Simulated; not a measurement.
Input:

Input:
```yaml
crystal:
  periodic: [false, false, false]
  atoms:
    - {symbol: C, position_ang: [0.00080378, -0.02177211, 0.41324146]}
    - {symbol: C, position_ang: [-0.00024699, -0.78565312, -0.85206570]}
    - {symbol: C, position_ang: [-0.00289049, 0.75882242, -0.86330175]}
    - {symbol: C, position_ang: [0.00340449, -0.09814573, 1.74489492]}
    - {symbol: H, position_ang: [-0.90817693, -1.28775662, -1.19152984]}
    - {symbol: H, position_ang: [0.90811688, -1.28467239, -1.19490016]}
    - {symbol: H, position_ang: [0.90395000, 1.25679477, -1.21086112]}
    - {symbol: H, position_ang: [-0.91270055, 1.25370994, -1.20749014]}
    - {symbol: H, position_ang: [0.00238584, 0.94241549, 2.14816769]}
basis:
  gaussian:
    orbitals: def2-TZVPD
hamiltonian:
  xc: {name: CAM-B3LYP}
total_charge: -1
output: {forces: true}
```

Question: Predict the final energy.

Answer: -155.26738 Eh (CAM-B3LYP/def2-TZVPD). The basis has 193 functions.
